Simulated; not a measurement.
**Which is lower?**

Two relaxed structures of C₂H₃NS, closed shell (PBE0-D4/def2-TZVP; forces vanish, vibrations not checked).

A:

```json
{"atom": "N1", "x (Å)": "-0.0973", "y (Å)": "1.0517", "z (Å)": "0.9695"}
{"atom": "C2", "x (Å)": "0.0453", "y (Å)": "0.0283", "z (Å)": "0.3338"}
{"atom": "C3", "x (Å)": "0.2725", "y (Å)": "-1.0119", "z (Å)": "-0.4309"}
{"atom": "S4", "x (Å)": "-0.8099", "y (Å)": "-1.3460", "z (Å)": "-1.7776"}
{"atom": "H5", "x (Å)": "1.0689", "y (Å)": "-1.7012", "z (Å)": "-0.1790"}
{"atom": "H6", "x (Å)": "-0.7363", "y (Å)": "1.0277", "z (Å)": "1.7604"}
{"atom": "H7", "x (Å)": "-0.0464", "y (Å)": "-0.8484", "z (Å)": "-2.7695"}
```

B:

N1  (-0.007, 0.988, 1.362)
C2  (-0.105, 0.280, 0.243)
C3  (-0.210, -0.356, -0.783)
S4  (-0.548, -1.077, -2.248)
H5  (0.761, 1.633, 1.451)
H6  (-0.301, 0.560, 2.224)
H7  (0.410, -2.028, -2.248)
(Å)

Computed with an electronic-structure code (basis: def2-TZVPP); correlated methods freeze the cores. B3LYP uses VWN-RPA correlation.

(1) Which structure is lower at CCSD(T), and by how much? (An estimate is asked for; the value comes from the calculation.)

T1 diagnostic: at most 0.015.

Results:

(1) By the calculation: A, by 48.9 kJ/mol (electronic energy, against the other). By their contacts, A is C₂H₃NS (N=C=CS) and B is C₂H₃NS (NC#CS).

All methods give the same order:

| method | E(B) − E(A) (kJ/mol) |
| --- | --- |
| PBE-D4 | 50.7 |
| r2SCAN-D4 | 51.6 |
| PBE0-D4 | 45.7 |
| B3LYP-D4 | 49.1 |
| wB97M-V | 48.1 |
| HF | 44.1 |
| MP2 | 39.8 |
| CCSD | 46.2 |
| CCSD(T) | 48.9 |

For scale, one of the runs: CCSD(T)/def2-TZVPP, 177 basis functions, launched by `dft run in.yaml --threads 2 --pin off --events-out ev --progress --plain --max-ram 4352MiB`. Time: 35 s of wall clock on 2 CPU threads of an Arm Neoverse V2; the host was shared. Peak host memory: 1.6 GiB.
